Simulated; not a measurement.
Pulling on the Cl1–H2 bond in HCl (multiplicity 1 held). Energies count from the point at 1.282 Å.


Restricted levels (R-, RO-) in cc, def2 and unpolarised 6-31G sets keep to the state of the molecule at rest. Unrestricted levels (U-) break spin symmetry where that is lower. Levels need not reach the same state.

Frozen-core correlation.

Programs: an electronic-structure code (Gaussian orbitals).

### Question
One of these levels gives 90.07 kcal/mol for the energy at R = 5.128 Å. Name it.
A. R-HF/cc-pV(T+d)Z
B. U-B3LYP/cc-pV(T+d)Z
C. R-r2SCAN/cc-pV(T+d)Z
D. R-CCSD(T)/cc-pV(T+d)Z

### Answer
D, R-CCSD(T)/cc-pV(T+d)Z. The others give 212.62 (R-HF/cc-pV(T+d)Z), 149.78 (R-r2SCAN/cc-pV(T+d)Z), 104.88 (U-B3LYP/cc-pV(T+d)Z). This far out, restricted CCSD(T) has turned over and falls below the dissociation limit: its 90.07 kcal/mol is a failure of the method on a closed-shell reference, not the bond's true energy.

Doubts at one or more of the structures used: a restricted determinant that unrestricted orbitals would lower (R-HF/cc-pV(T+d)Z, R-r2SCAN/cc-pV(T+d)Z, R-CCSD(T)/cc-pV(T+d)Z); a spin-contaminated determinant (U-B3LYP/cc-pV(T+d)Z); other coupled-cluster roots lie near (R-CCSD(T)/cc-pV(T+d)Z); T1 above 0.05 (R-CCSD(T)/cc-pV(T+d)Z).

The program is a quantum-chemistry and plane-wave code.
